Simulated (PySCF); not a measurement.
# SVWN5/STO-6G run of OCS (carbonyl sulfide)

What is the vertical singlet–triplet gap of OCS (carbonyl sulfide) at SVWN5/STO-6G? The job is set up through a Python script.

The calculation is run with PySCF 2.14.0.

7 further runs of the same task are left out: 7 set aside as unsound or not needed.

### Step 1. Starting point

OCS: 3 atoms, total charge 0, spin state singlet. SMILES: `O=C=S`. The shape is that of a PBE0-D4/def2-TZVP optimisation.

Bond lengths: O1–C2 1.152 Å, C2–S3 1.558 Å. Angles: O1–C2–S3 180.0°.

### Step 2. The energy at SVWN5/STO-6G

Contents of input.py:

```python
# O=C=S
from pyscf import gto, dft

system = gto.M(
    atom=[
    ('O', (0.921990, 0.684410, 0.582150)),
    ('C', (0.096740, 0.071800, 0.061080)),
    ('S', (-1.018720, -0.756210, -0.643230)),
],
    verbose=3,
    spin=0,
    basis='sto-6g',
    max_memory=1860,
)

ks = dft.RKS(system, xc='svwn')
ks.grids.level = 5
ks.conv_tol = 1e-10
ks.kernel()
if not ks.converged:
    ks = ks.newton().run(ks.mo_coeff, ks.mo_occ)

etot = ks.e_tot
print('Final energy', etot)
```

Run with:

```bash
OMP_NUM_THREADS=1 python input.py
```

The log of the run:

```text
converged SCF energy = -507.39842026191
Final energy -507.39842026190973
```

Run time: 1.7 s. Hardware: 1 thread of Arm Neoverse V2, shared host; peak memory 0.14 GiB.

### Step 3. The triplet at the same level

Contents of job.py:

```python
from pyscf import gto, dft

mol = gto.Mole()
mol.atom = [
    ('O', (0.921990, 0.684410, 0.582150)),
    ('C', (0.096740, 0.071800, 0.061080)),
    ('S', (-1.018720, -0.756210, -0.643230)),
]
mol.charge = 0
mol.max_memory = 1860
mol.spin = 2
mol.verbose = 4
mol.basis = 'sto-6g'
mol.build()

ks = dft.UKS(mol)
ks.xc = 'svwn'
ks.grids.level = 5
ks.conv_tol = 1e-10
ks.kernel()
if not ks.converged:
    ks = ks.newton().run(ks.mo_coeff, ks.mo_occ)

energy = ks.e_tot
print('Final energy', energy)
```

Run with:

```bash
OMP_NUM_THREADS=1 python job.py
```

The log of the run:

```text
PySCF version 2.14.0

[INPUT] num. atoms = 3
[INPUT] num. electrons = 30
[INPUT] charge = 0
[INPUT] spin (= nelec alpha-beta = 2S) = 2
[INPUT] symmetry False subgroup None
[INPUT] Mole.unit = angstrom
[INPUT] Symbol           X                Y                Z      unit          X                Y                Z       unit  Magmom
[INPUT]  1 O      0.921990000000   0.684410000000   0.582150000000 AA    1.742308589588   1.293347456914   1.100104063416 Bohr   0.0
[INPUT]  2 C      0.096740000000   0.071800000000   0.061080000000 AA    0.182812105290   0.135682335744   0.115424471688 Bohr   0.0
[INPUT]  3 S     -1.018720000000  -0.756210000000  -0.643230000000 AA   -1.925101797617  -1.429029792657  -1.215528535104 Bohr   0.0

nuclear repulsion = 79.6549959314454
number of shells = 11
number of NR pGTOs = 114
number of NR cGTOs = 19
basis = sto-6g
ecp = {}

[... 34 lines left out ...]
[... the frontier-level lines of each cycle are left out ...]
[... 1 line left out ...]
[... 1 line left out ...]
[... 5 lines left out ...]
[... 5 lines left out ...]
[... 5 lines left out ...]
[... 5 lines left out ...]
[... 5 lines left out ...]
[... 5 lines left out ...]
[... 5 lines left out ...]
[... 5 lines left out ...]
[... 5 lines left out ...]

cycle= 10 E= -507.187745565628  delta_E= -0.000208  |g|= 0.000274  |ddm|= 0.128


cycle= 11 E= -507.187746669915  delta_E= -1.1e-06  |g|= 0.000103  |ddm|= 0.00657


cycle= 12 E= -507.187746880729  delta_E= -2.11e-07  |g|= 6.35e-06  |ddm|= 0.00414


cycle= 13 E= -507.187746881477  delta_E= -7.48e-10  |g|= 6.34e-07  |ddm|= 0.000288


cycle= 14 E= -507.187746881484  delta_E= -7.16e-12  |g|= 1.29e-07  |ddm|= 2.39e-05


Extra cycle  E= -507.187746881483  delta_E= 6.82e-13  |g|= 3.04e-07  |ddm|= 2.58e-06
converged SCF energy = -507.187746881483  <S^2> = 2.0003554  2S+1 = 3.0002369
Final energy -507.18774688148306
```

Run time: 2.8 s. Hardware: 1 thread of Arm Neoverse V2, shared host; peak memory 0.14 GiB.

### Step 4. Outcome

At SVWN5/STO-6G:

| quantity | value |
| --- | --- |
| singlet: total energy | -507.39842 Eh |
| singlet: dipole moment | 0.55 D |
| singlet: HOMO energy | -3.86 eV |
| singlet: LUMO energy | 2.04 eV |
| singlet: HOMO–LUMO gap | 5.90 eV |
| triplet: total energy | -507.18775 Eh |
| triplet: dipole moment | 1.51 D |
| triplet: ⟨S²⟩ | 2.000 |
| vertical energy of the triplet above the singlet | 5.733 eV |

At this shape the triplet lies 5.73 eV (553 kJ/mol) above the singlet. In a minimal basis such a difference can be off by several eV, whatever the method. Mulliken charges (triplet) run from -0.16 on C2 to +0.28 on S3; they depend strongly on the basis.
